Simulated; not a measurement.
Input file:

```yaml
crystal:
  periodic: [false, false, false]
  atoms:
    - {symbol: Ta, position_ang: [0.000000, 0.000000, 0.000000]}
    - {symbol: F, position_ang: [0.000000, 0.000000, -1.868800]}
    - {symbol: F, position_ang: [0.000000, 0.000000, 1.868800]}
basis:
  gaussian: {orbitals: def2-SVP}
total_charge: 1
correlation: {active_space: {ras: {orbitals: [9, 0, 45], electrons: 18, max_holes: 2, max_particles: 2}, fixed_orbitals: true}}
```

```sh
$ dft run in.yaml --threads 1 --pin off --events-out ev --progress --plain --max-ram 2560MiB --backend cpu
```

Log:

```
569 factors; integrals over basis functions are off by at most 6.8e-4 eV
mean field evaluation 1: about -6922.0849 eV, gradient 7.7e1 eV
mean field evaluation 2: about -6922.0885 eV, gradient 7.7e1 eV
mean field evaluation 4: about -6933.7499 eV, gradient 3.7e0 eV
mean field evaluation 8: about -6933.8761 eV, gradient 6.3e-4 eV
mean field evaluation 16: about -6934.9402 eV, gradient 4.0e-3 eV
mean field evaluation 32: about -6933.8761 eV, gradient 9.6e-5 eV
mean field -6934.94024285 eV, -254.8543532534 hartree, gradient 2.4e-6 eV, S^2 0.000000; 5 other end points of the search recorded, 0 dependent functions left out
reference -6934.94024285 eV, -254.8543532534 hartree; 15, 15 occupied and 45, 45 virtual orbitals, 569 factors
state -6946.24672925 eV, -255.2698589648 hartree
Total energy: -6946.24672925 eV, -255.2698589648 hartree
```

Ran on 1 thread of AMD EPYC 7R13, shared host: 6 s wall, 0.16 GiB peak host memory.
